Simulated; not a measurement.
Born–Oppenheimer molecular dynamics of AlClH4 (6 atoms, charge 0, multiplicity 1). It starts from a rough guess of a transition structure, not a stationary point.

Computed with UKS B3LYP-D4/def2-SVP.

```json
{"ensemble": "NVE (velocity Verlet)", "time step": "0.5 fs", "steps asked": "150", "starting velocities drawn for": "1000 K", "seed": "968425"}
```

Frames 5 fs apart, positions in Å.

Velocities at 5.0 fs (Å/ps):

```
Al -1.93 1.17 0.83
Cl -0.36 -1.34 0.09
H 51.13 18.81 -15.25
H -10.16 5.83 -10.65
H 10.68 -5.34 37.80
H 12.52 -3.42 -37.23
```

```xyz
6
Properties=species:S:1:pos:R:3 time_fs=5.0 energy_less_start_eV=0.163 T=687
Al -0.449 -0.536 -0.048
Cl 0.819 1.330 -1.354
H 0.351 -1.900 -0.429
H -2.076 -0.321 0.051
H 0.932 1.074 0.434
H 0.744 0.462 1.216
6
Properties=species:S:1:pos:R:3 time_fs=10.0 energy_less_start_eV=0.180 T=653
Al -0.454 -0.526 -0.052
Cl 0.814 1.320 -1.352
H 0.544 -1.738 -0.437
H -2.015 -0.291 0.033
H 0.945 0.969 0.621
H 0.777 0.434 1.083
6
Properties=species:S:1:pos:R:3 time_fs=15.0 energy_less_start_eV=-0.006 T=1014
Al -0.442 -0.503 -0.073
Cl 0.802 1.305 -1.348
H 0.617 -1.557 -0.317
H -1.914 -0.257 0.108
H 0.929 0.896 0.624
H 0.737 0.231 1.312
6
Properties=species:S:1:pos:R:3 time_fs=20.0 energy_less_start_eV=-0.397 T=1773
Al -0.412 -0.463 -0.109
Cl 0.782 1.282 -1.339
H 0.683 -1.597 -0.161
H -1.966 -0.212 0.260
H 0.808 0.553 0.814
H 0.730 0.272 1.438
6
Properties=species:S:1:pos:R:3 time_fs=25.0 energy_less_start_eV=-0.736 T=2424
Al -0.373 -0.411 -0.157
Cl 0.754 1.252 -1.324
H 0.623 -1.737 -0.002
H -1.897 -0.200 0.402
H 0.819 0.426 0.959
H 0.651 0.215 1.774
6
Properties=species:S:1:pos:R:3 time_fs=30.0 energy_less_start_eV=-1.233 T=3377
Al -0.326 -0.358 -0.211
Cl 0.719 1.213 -1.305
H 0.368 -1.763 0.083
H -1.685 -0.196 0.464
H 0.986 0.428 1.375
H 0.509 0.163 1.967
6
Properties=species:S:1:pos:R:3 time_fs=35.0 energy_less_start_eV=-1.109 T=3137
Al -0.271 -0.305 -0.264
Cl 0.681 1.170 -1.284
H 0.120 -1.760 0.061
H -1.616 -0.099 0.519
H 1.080 0.431 1.852
H 0.464 0.150 2.132
6
Properties=species:S:1:pos:R:3 time_fs=40.0 energy_less_start_eV=-0.496 T=1964
Al -0.226 -0.263 -0.303
Cl 0.648 1.135 -1.268
H 0.031 -1.843 -0.067
H -1.617 0.116 0.528
H 1.212 0.445 2.379
H 0.382 0.129 2.243
6
Properties=species:S:1:pos:R:3 time_fs=45.0 energy_less_start_eV=-0.507 T=1979
Al -0.212 -0.254 -0.312
Cl 0.632 1.121 -1.271
H 0.055 -1.837 -0.295
H -1.483 0.348 0.433
H 1.089 0.359 2.833
H 0.548 0.206 2.424
6
Properties=species:S:1:pos:R:3 time_fs=50.0 energy_less_start_eV=-0.688 T=2327
Al -0.229 -0.282 -0.292
Cl 0.637 1.136 -1.295
H 0.137 -1.757 -0.549
H -1.350 0.518 0.384
H 1.057 0.300 3.295
H 0.621 0.253 2.598
6
Properties=species:S:1:pos:R:3 time_fs=55.0 energy_less_start_eV=-0.831 T=2606
Al -0.261 -0.329 -0.260
Cl 0.658 1.171 -1.336
H 0.225 -1.767 -0.755
H -1.362 0.575 0.512
H 0.915 0.198 3.677
H 0.800 0.345 2.851
6
Properties=species:S:1:pos:R:3 time_fs=60.0 energy_less_start_eV=-0.890 T=2728
Al -0.298 -0.374 -0.228
Cl 0.686 1.211 -1.382
H 0.234 -1.781 -0.828
H -1.371 0.393 0.716
H 0.804 0.147 3.889
H 0.946 0.386 3.271
```

Of the whole run (75 fs, mean temperature of the second half 2361 K): The conserved energy stayed within 0.86 meV per atom of its start (net change -0.62 meV per atom), so the integration is sound. The system heated up, since it started high on the potential surface and ran downhill. A run of 0.075 ps of so small a system gives no equilibrium averages. The orbitals stay closed-shell, which can raise the energy where a bond breaks towards radicals; this wasn't checked here.

Run time: 8 min on 1 thread of Arm Neoverse N1, on a shared host, peak memory 0.13 GiB.
